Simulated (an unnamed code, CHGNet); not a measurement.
For LiTaO₃ (R3c, No. 161), the machine-learned potential CHGNet 0.3.0 (trained on PBE and PBE+U data) gives:

| Quantity | Result |
|---|---|
| equilibrium lattice constant a | 5.210 Å |
| lattice parameter c | 13.958 Å |

Problem. What does PBEsol in the unnamed code (plane waves, PAW) give for the same quantities?

Solution. 
- lattice constant a: 5.139 Å (falls by 1.4 %)
- lattice parameter c: 13.765 Å (drops by 1.4 %)

Changes are worked out from the printed values.

Unless a cell is named, each level is at its own relaxed cell (CHGNet 0.3.0 10.94, PBEsol 10.49 Å³/atom).

Levels without +SOC leave out spin–orbit coupling, which shifts energies and cells of such heavy elements.

The unnamed code's density-functional and Hartree–Fock values are scalar-relativistic unless marked +SOC, with PAW data made under PBE.

The unnamed code is a first-principles code.
